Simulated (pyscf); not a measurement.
PySCF, gas phase, ωB97X-D3(BJ)/def2-SVP geometries.

SMILES: O=CC=CCC=O
```xyz
13

C     -1.1961     1.2954     0.9277
C     -0.9869    -0.0319     0.9035
C     -0.0064    -0.7532     0.0289
O      0.3848     1.9569    -0.7356
C     -0.4683     2.2586     0.0709
H     -1.9425     1.7121     1.6119
H     -1.5712    -0.6737     1.5729
H      1.0204    -0.3737     0.1786
H     -0.7571     3.3307     0.2093
C     -0.0058    -2.2515     0.2326
O     -0.7117    -2.8396     1.0111
H     -0.1888    -0.5401    -1.0397
H      0.7213    -2.8088    -0.4110
```
Charge 0, spin multiplicity 1.

What is the homolytic dissociation enthalpy (298 K, ωB97M-D3(BJ)/def2-TZVP) of the C–C bond of O=CH–CH=CH–CH₂–CH=O, to •HC=CH–CH=O + •H₂C–CH=O?

C–C to •HC=CH–CH=O + •H₂C–CH=O: 93.7 kcal/mol. The 7 functionals that were run give +83.9 (r²SCAN) to +94.1 kcal/mol (ωB97X-D3(BJ)). The radicals are drawn with the spin at the cut bond; how far it spreads was not checked. •HC=CH–CH=O lies 24.4 kcal/mol over its isomer •H₂C–CH=C=O (electronic energy, ωB97M-D3(BJ)). •H₂C–CH=O lies 6.7 kcal/mol over its isomer H₃C–C•=O (electronic energy, ωB97M-D3(BJ)).
